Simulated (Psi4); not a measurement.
# C2Si, step by step

Wanted: a geometry optimisation (singlet C2Si, r2SCAN-D4/6-31G), then a single-point energy (doublet C2Si+, U-r2SCAN-D4/6-31G), then a structure relaxation (doublet C2Si+, U-r2SCAN-D4/6-31G), then a single-point energy (singlet C2Si, r2SCAN-D4/6-31G) of C2Si. 

The calculation is run with Psi4 1.11.

## (1) The system as given

The species is C2Si (3 atoms), meant as a singlet with charge 0. The shape is that of a GFN2-xTB optimisation. The run starts from this shape.

Bond lengths: C1–C2 1.259 Å, C2–Si3 1.781 Å. Angles: C1–C2–Si3 180.0°.

## (2) A geometry optimisation at r2SCAN-D4/6-31G (density fitting) (run 1)

File c2si.dat:

```
memory 1600 mb

molecule molecule1 {
  0 1
  C     -1.111830     0.737510    -0.522770
  C     -0.135170     0.089220    -0.063600
  Si     1.247000    -0.826740     0.586370
  symmetry c1
}

set {
  basis 6-31G
  reference rks
}

E, wfn = opt('r2scan-d4', return_wfn=True)
print_variables()
```

On the command line:

```console
$ psi4 -i c2si.dat -o c2si.out -n 1
```

c2si.out:

```text
Psi4 1.11 release

gradient() will perform analytic gradient computation.

   => Loading Basis Set <=

    Name: 6-31G
    Role: ORBITAL
    Keyword: BASIS

   => R2SCAN-D4(BJ,EEQ)ATM: Empirical Dispersion <=

        a1 =       0.515592
        a2 =       5.773429
       alp =      16.000000
        s6 =       1.000000
        s8 =       0.601875
        s9 =       1.000000
        ga =       3.000000
        gc =       2.000000
        wf =       6.000000

         ---------------------------------------------------------
                                   SCF
                              RKS Reference
                        1 Threads,   1525 MiB Core
         ---------------------------------------------------------

  ==> Geometry <==

    Molecular point group: c1
    Full point group: Cs

    Geometry (in Angstrom), charge = 0, multiplicity = 1:

       Center              X                  Y                   Z               Mass
    ------------   -----------------  -----------------  -----------------  -----------------
         C           -1.649791117279     0.995592521215    -0.000000000000    12.000000000000
         C           -0.572134108203     0.344718386386    -0.000000000000    12.000000000000
         SI           0.953039022094    -0.574892702074     0.000000000000    27.976926534650

  Running in c1 symmetry.

  Rotational constants: A = 6591802.92482  B =      0.19934  C =      0.19934 [cm^-1]
  Rotational constants: A = 197617280148.19327  B =   5976.03619  C =   5976.03601 [MHz]
  Nuclear repulsion =   54.713062063293620

  Charge       = 0
  Multiplicity = 1
  Electrons    = 26
  Nalpha       = 13
  Nbeta        = 13

  ==> Algorithm <==

  SCF Algorithm Type is DF.
  DIIS enabled.
  MOM disabled.
  Fractional occupation disabled.
  Guess Type is SAD.
  Energy threshold   = 1.00e-08
  Density threshold  = 1.00e-08
  Integral threshold = 1.00e-12

  ==> Primary Basis <==

  Basis Set: 6-31G
    Blend: 6-31G
    Number of shells: 17
    Number of basis functions: 31
    Number of Cartesian functions: 31
    Spherical Harmonics?: false
    Max angular momentum: 1

  ==> DFT Potential <==

   => LibXC <=

    Version 7.1.2

   => Composite Functional: R2SCAN-D4BJEEQATM <=

    r2SCAN Meta-GGA XC Functional  (0.1021/acs.jpclett.0c02405)

    Deriv               =              1
    GGA                 =           TRUE
    Meta                =           TRUE

    Exchange Hybrid     =          FALSE
    MP2 Hybrid          =          FALSE

   => Exchange Functionals <=

    1.0000   XC_MGGA_X_R2SCAN

   => Correlation Functionals <=

    1.0000   XC_MGGA_C_R2SCAN

   => LibXC Density Thresholds  <==

    XC_MGGA_C_R2SCAN:  1.00E-15
    XC_MGGA_X_R2SCAN:  1.00E-11

   => Molecular Quadrature <=

    Radial Scheme          =       TREUTLER
    Pruning Scheme         =           NONE
    Nuclear Scheme         =       TREUTLER

    Blocking Scheme        =         OCTREE
    BS radius alpha        =              1
    Pruning alpha          =              1
    Radial Points          =             75
    Spherical Points       =            302
    Total Points           =          64662
    Total Blocks           =            552
    Max Points             =            256
    Max Functions          =             30
    Weights Tolerance      =       1.00E-15

   => Loading Basis Set <=

    Name: (6-31G AUX)
    Role: JKFIT
    Keyword: DF_BASIS_SCF

  ==> Integral Setup <==

  DFHelper Memory: AOs need 0.003 GiB; user supplied 0.990 GiB.
  SCF_SUBTYPE=INCORE selected. In-core MEM_DF algorithm will be used.
  Using in-core AOs.

  ==> MemDFJK: Density-Fitted J/K Matrices <==

    J tasked:                   Yes
    K tasked:                    No
    wK tasked:                   No
    Memory [MiB]:              1013
    Algorithm:                 Core
    Schwarz Cutoff:           1E-12
    Mask sparsity (%):       1.2487
    Fitting Condition:        1E-10

   => Auxiliary Basis Set <=

  Basis Set: (6-31G AUX)
    Blend: CC-PVDZ-JKFIT
    Number of shells: 84
    Number of basis functions: 292
    Number of Cartesian functions: 292
    Spherical Harmonics?: false
    Max angular momentum: 3

  Cached 100.0% of DFT collocation blocks in 0.128 [GiB].

  Minimum eigenvalue in the overlap matrix is 3.4958671685E-03.
  Reciprocal condition number of the overlap matrix is 9.1762818383E-04.
    Using symmetric orthogonalization.

  ==> Pre-Iterations <==

  SCF Guess: Superposition of Atomic Densities via on-the-fly atomic UHF (no occupation information).

   -------------------------
    Irrep   Nso     Nmo
   -------------------------
     A         31      31
   -------------------------
    Total      31      31
   -------------------------

  ==> Iterations <==

                           Total Energy        Delta E     RMS |[F,P]|

   @DF-RKS iter SAD:  -364.79412753703383   -3.64794e+02   0.00000e+00
[... 1 line left out ...]
   @DF-RKS iter   2:  -362.27469811137445    2.82623e+00   5.03057e-02 DIIS/ADIIS
[... 1 line left out ...]
   @DF-RKS iter   4:  -365.31918654365376    3.42086e-02   9.33271e-03 DIIS/ADIIS
[... 1 line left out ...]
   @DF-RKS iter   6:  -365.38378259589837   -9.60878e-04   7.68849e-04 DIIS/ADIIS
[... 1 line left out ...]
   @DF-RKS iter   8:  -365.38428362468932   -5.69658e-06   1.33156e-05 DIIS
[... 1 line left out ...]
   @DF-RKS iter  10:  -365.38428378053675   -8.03993e-10   1.53415e-07 DIIS
[... 1 line left out ...]
   @DF-RKS iter  12:  -365.38428378057466   -2.16005e-12   2.39069e-09 DIIS
[... 27 lines left out ...]
    Final Occupation by Irrep:
[... 9 lines left out ...]
    Nuclear Repulsion Energy =             54.7130620632936200
[... 1 line left out ...]
    Two-Electron Energy =                 222.1421223628915982
[... 1 line left out ...]
    Empirical Dispersion Energy =          -0.0005143003656908
[... 1 line left out ...]
    Total Energy =                       -365.3842837805746626
[... 15 lines left out ...]
 Dipole Y            :         -0.8062444           -0.0125334           -0.8187778
[... 72 lines left out ...]
    Weights Tolerance      =       1.00E-15
[... 43 lines left out ...]
	Measures of convergence in internal coordinates in au.
[... 6 lines left out ...]
	  Convergence Criteria     1.00e-06 *    3.00e-04 *             o    1.20e-03 *             o~
[... 114 lines left out ...]
                           Total Energy        Delta E     RMS |[F,P]|
[... 2 lines left out ...]
   @DF-RKS iter   1:  -363.32825221917182   -1.10083e+00   5.73664e-02 DIIS/ADIIS
[... 1 line left out ...]
   @DF-RKS iter   3:  -363.84686086646491   -3.64111e+00   4.66005e-02 DIIS/ADIIS
[... 1 line left out ...]
   @DF-RKS iter   5:  -365.19614782438509   -1.65009e+00   1.34449e-02 DIIS/ADIIS
[... 1 line left out ...]
   @DF-RKS iter   7:  -365.38770252268921   -9.85102e-03   7.85628e-04 DIIS/ADIIS
[... 1 line left out ...]
   @DF-RKS iter   9:  -365.38876624136350   -1.12443e-04   3.94393e-05 DIIS
[... 1 line left out ...]
   @DF-RKS iter  11:  -365.38876778213137   -1.03691e-07   2.01475e-06 DIIS
[... 1 line left out ...]
   @DF-RKS iter  13:  -365.38876778851386   -1.55183e-11   6.91463e-08 DIIS
[... 1 line left out ...]
  Energy and wave function converged.
[... 12 lines left out ...]
  @DF-RKS Final Energy:  -365.38876778851852
[... 4 lines left out ...]
    One-Electron Energy =                -611.2963451408575111
[... 1 line left out ...]
    DFT Exchange-Correlation Energy =     -31.4667435959213826
[... 1 line left out ...]
    VV10 Nonlocal Energy =                  0.0000000000000000
[... 15 lines left out ...]
 Dipole X            :         -0.6898998           -0.0123811           -0.7022809
[... 1 line left out ...]
 Dipole Z            :          0.0000000            0.0000000            0.0000000
[... 82 lines left out ...]
	                                 ==> Convergence Check <==
[... 6 lines left out ...]
	   Step    Total Energy     Delta E     Max Force     RMS Force      Max Disp      RMS Disp
[... 65 lines left out ...]
    Weights Tolerance      =       1.00E-15
[... 21 lines left out ...]
   @DF-RKS iter   0:  -365.38783965127391   -3.65388e+02   1.34188e-04
[... 1 line left out ...]
   @DF-RKS iter   2:  -365.38876481898404    2.61240e-06   6.00529e-05 DIIS
[... 1 line left out ...]
   @DF-RKS iter   4:  -365.38876777534887   -1.36942e-07   3.37473e-06 DIIS
[... 1 line left out ...]
   @DF-RKS iter   6:  -365.38876778297822   -1.84741e-10   1.92894e-08 DIIS
[... 1 line left out ...]
  Energy and wave function converged.
[... 32 lines left out ...]
  @DF-RKS Final Energy:  -365.38876778297890
[... 4 lines left out ...]
    One-Electron Energy =                -611.2060525793540364
[... 1 line left out ...]
    DFT Exchange-Correlation Energy =     -31.4655774283177969
[... 1 line left out ...]
    VV10 Nonlocal Energy =                  0.0000000000000000
[... 15 lines left out ...]
 Dipole X            :         -0.6915639           -0.0123923           -0.7039563
[... 1 line left out ...]
 Dipole Z            :         -0.0000000            0.0000000           -0.0000000
[... 17 lines left out ...]
       Center              X                  Y                   Z               Mass
    ------------   -----------------  -----------------  -----------------  -----------------
         C            1.000234531262     1.657487193137    -0.000000000000    12.000000000000
         C            0.324993758571     0.539395545098    -0.000000000000    12.000000000000
         SI          -0.568423391980    -0.942297676129     0.000000000000    27.976926534650

  Nuclear repulsion =   54.915492721823071

   => Molecular Quadrature <=

    Radial Scheme          =       TREUTLER
    Pruning Scheme         =           NONE
    Nuclear Scheme         =       TREUTLER

    Blocking Scheme        =         OCTREE
    BS radius alpha        =              1
    Pruning alpha          =              1
    Radial Points          =             75
    Spherical Points       =            302
    Total Points           =          64657
    Total Blocks           =            556
    Max Points             =            254
    Max Functions          =             30
    Weights Tolerance      =       1.00E-15

  -Total Gradient:
     Atom            X                  Y                   Z
    ------   -----------------  -----------------  -----------------
       1       -0.000092164804    -0.000156387072     0.000000000000
       2        0.000071797857     0.000127000137    -0.000000000000
       3       -0.000099864177    -0.000168494667    -0.000000000000

	total time  =          0 seconds =       0.00 minutes

    			-----------------------------------------

    			 OPTKING 3.0: for geometry optimizations

    			        with contributions from

    			-----------------------------------------

	                            ===> Fragment 1 <==

	 Z (Atomic Numbers)          Masses                          Geom
	       6.000000            12.000000          1.89016933  3.13219685 -0.00000000
	       6.000000            12.000000          0.61414920  1.01930985 -0.00000000
	      14.000000            27.976927         -1.07416453 -1.78068454  0.00000000

	 - Coordinate -           - BOHR/RAD -       - ANG/DEG -
	 R(1,2)           =         2.468303           1.306170
	 R(2,3)           =         3.269613           1.730205
	 L(1,2,3)         =         3.140895         179.960008
	 l(1,2,3)         =         3.141593         180.000000

	        --- Internal Coordinate Step in ANG or DEG, aJ/ANG or AJ/DEG ---
	-------------------------------------------------------------------------------
	           Coordinate      Previous         Force          Change          New
	           ----------      --------        ------          ------        ------
	               R(1,2)       1.30617        0.00086        0.00007       1.30624
	               R(2,3)       1.73020       -0.00098       -0.00021       1.72999
	             L(1,2,3)     179.96001        0.00000        0.00119     179.96120
	             l(1,2,3)     180.00000        0.00000        0.00000     180.00000
	-------------------------------------------------------------------------------

	                                 ==> Convergence Check <==

	Measures of convergence in internal coordinates in au.

	Criteria marked as inactive (o), active & met (*), and active & unmet ( ).

	----------------------------------------------------------------------------------------------
	   Step    Total Energy     Delta E     Max Force     RMS Force      Max Disp      RMS Disp
	----------------------------------------------------------------------------------------------
	  Convergence Criteria     1.00e-06 *    3.00e-04 *             o    1.20e-03 *             o
	----------------------------------------------------------------------------------------------
	     3    -365.38876778    5.54e-09 *    1.19e-04 *    7.91e-05 o    4.04e-04 *    2.13e-04 o  ~
	----------------------------------------------------------------------------------------------

Next Geometry in Ang
	Fragment 1 (Ang)

	    C   1.0002162176   1.6574681551   0.0000000000
	    C   0.3249539345   0.5393096339  -0.0000000000
	   Si  -0.5683652542  -0.9421927269   0.0000000000

    Final optimized geometry and variables:
    Molecular point group: c1
    Full point group: Cs

    Geometry (in Angstrom), charge = 0, multiplicity = 1:

    C            1.000234531262     1.657487193137    -0.000000000000
    C            0.324993758571     0.539395545098    -0.000000000000
    SI          -0.568423391980    -0.942297676129     0.000000000000

  Variable Map:
  ----------------------------------------------------------------------------
  "CURRENT ENERGY"                                    =>    -365.388767782979
  "CURRENT REFERENCE ENERGY"                          =>    -365.388767782979
  "DD SOLVATION ENERGY"                               =>       0.000000000000
  "DFT FUNCTIONAL TOTAL ENERGY"                       =>    -365.388253083745
  "DFT TOTAL ENERGY"                                  =>    -365.388767782979
  "DFT VV10 ENERGY"                                   =>       0.000000000000
  "DFT XC ENERGY"                                     =>     -31.465577428318
  "DISPERSION CORRECTION ENERGY"                      =>      -0.000514699234
  "GRID ELECTRONS ALPHA"                              =>      13.000000134707
  "GRID ELECTRONS BETA"                               =>      13.000000134707
  "GRID ELECTRONS TOTAL"                              =>      26.000000269414
  "NUCLEAR REPULSION ENERGY"                          =>      54.915492721823
  "ONE-ELECTRON ENERGY"                               =>    -611.206052579354
  "OPTIMIZATION ITERATIONS"                           =>       3.000000000000
  "PCM POLARIZATION ENERGY"                           =>       0.000000000000
  "PE ENERGY"                                         =>       0.000000000000
  "R2SCAN-D4(BJ,EEQ)ATM DISPERSION CORRECTION ENERGY" =>      -0.000514699234
  "SCF ITERATION ENERGY"                              =>    -365.388767782979
  "SCF ITERATIONS"                                    =>       7.000000000000
  "SCF TOTAL ENERGY"                                  =>    -365.388767782979
  "TWO-ELECTRON ENERGY"                               =>     222.367884202103
  "XC GRID RADIAL POINTS"                             =>      75.000000000000
  "XC GRID SPHERICAL POINTS"                          =>     302.000000000000
  "XC GRID TOTAL POINTS"                              =>   64657.000000000000

  Array Variable Map:
  ----------------------------------------------------------------------------
  "-D GRADIENT"                                       =>       0.000005271938 ... 0.000000000000 3 by 3
  "CURRENT DIPOLE"                                    =>      -0.703956296715 ... -0.000000000000 1 by 3
  "CURRENT GRADIENT"                                  =>      -0.000092164804 ... -0.000000000000 3 by 3
  "DFT TOTAL GRADIENT"                                =>      -0.000092164804 ... -0.000000000000 3 by 3
  "DISPERSION CORRECTION GRADIENT"                    =>       0.000005271938 ... 0.000000000000 3 by 3
  "R2SCAN-D4(BJ,EEQ)ATM DISPERSION CORRECTION GRADIENT" =>       0.000005271938 ... 0.000000000000 3 by 3
  "SCF DIPOLE"                                        =>      -0.703956296715 ... -0.000000000000 1 by 3
  "SCF TOTAL ENERGIES"                                =>    -365.387839651274 ... -365.388767782979 1 by 8
  "SCF TOTAL GRADIENT"                                =>      -0.000092164804 ... -0.000000000000 3 by 3

    Psi4 run time: 0:00:12.99

[set-up sections that repeat, and orbital energies of the middle runs, are left out above]
```

Standard output:

```text
Optimizer: Optimization complete!
```

It took 15 s on 1 thread of Intel Xeon Platinum 8375C at 2.90GHz (Ice Lake), shared host; peak memory 0.35 GiB.

Step by step:

```
step  energy from the first frame kept (eV)  largest force (eV/Å)
   0                                 0.0000                5.1384
   1                                -0.1220                0.0493
   2                                -0.1220                0.0101
```

After the run. Bond lengths: C1–C2 1.306 Å, C2–Si3 1.730 Å. Angles: C1–C2–Si3 180.0°.

## (3) The doublet cation: a single-point energy at U-r2SCAN-D4/6-31G (density fitting) (run 2)

File job.in:

```
memory 1600 MB

molecule m {
  1 2
  C      1.194485     1.396777     0.783760
  C      0.646839     0.283124     0.376402
  Si    -0.077659    -1.192686    -0.162761
}

set {
  basis     6-31G
  reference uks
}

result, w = energy("r2scan-d4", return_wfn=True)
print_variables()
```

On the command line:

```console
$ psi4 -n 1 job.in job.out
```

job.out, cut to the lines that bear on the results:

```text
[...]
  Running in cs symmetry.
[...]
  Nuclear repulsion =   54.915487357661554
[...]
  Multiplicity = 2
[...]
  Nalpha       = 13
  Nbeta        = 12
[...]
    Number of basis functions: 31
[...]
   @DF-UKS iter   1:  -364.71787657894822    6.51636e-02   2.33137e-02 DIIS/ADIIS
[...]
   @DF-UKS iter  12:  -365.03771764620524   -4.22415e-09   4.50938e-07 DIIS
[...]
   @S^2 Observed:                8.791218680E-01
[...]
    Orbital Energies [Eh]
    ---------------------
    Alpha Occupied:
       1Ap   -66.179882     2Ap   -10.435421     3Ap   -10.327287
       4Ap    -5.547815     5Ap    -3.891324     1App   -3.891324
       6Ap    -3.884673     7Ap    -1.000058     8Ap    -0.808802
       9Ap    -0.635586     2App   -0.549834    10Ap    -0.549834
      11Ap    -0.527748
    Alpha Virtual:
       3App   -0.398709    12Ap    -0.398709    13Ap    -0.233192
       4App   -0.233192    14Ap    -0.126778    15Ap    -0.040205
      16Ap     0.071897     5App    0.071897    17Ap     0.072348
      18Ap     0.192632     6App    0.333263    19Ap     0.333263
[...]
  @DF-UKS Final Energy:  -365.03771764620524
   => Energetics <=
    Nuclear Repulsion Energy =             54.9154873576615543
    One-Electron Energy =                -604.1360608928996498
    Two-Electron Energy =                 215.3586866492565832
    DFT Exchange-Correlation Energy =     -31.1754077729415791
    Empirical Dispersion Energy =          -0.0004229872820822
    VV10 Nonlocal Energy =                  0.0000000000000000
    Total Energy =                       -365.0377176462052375
[...]
 Multipole Moments:
 ------------------------------------------------------------------------------------
     Multipole            Electronic (a.u.)      Nuclear  (a.u.)        Total (a.u.)
 ------------------------------------------------------------------------------------
 L = 1.  Multiply by 2.5417464519 to convert [e a0] to [Debye]
 Dipole X            :         -0.0850241           -0.0123920           -0.0974161
 Dipole Y            :         -0.1415775           -0.0205435           -0.1621210
 Dipole Z            :          0.0000000            0.0000000            0.0000000
 Magnitude           :                                                    0.1891378
[...]
```

It took 8.4 s on 1 thread of Intel Xeon Platinum 8375C at 2.90GHz (Ice Lake), shared host; peak memory 0.34 GiB.

(Continued in part 2 of 2.)
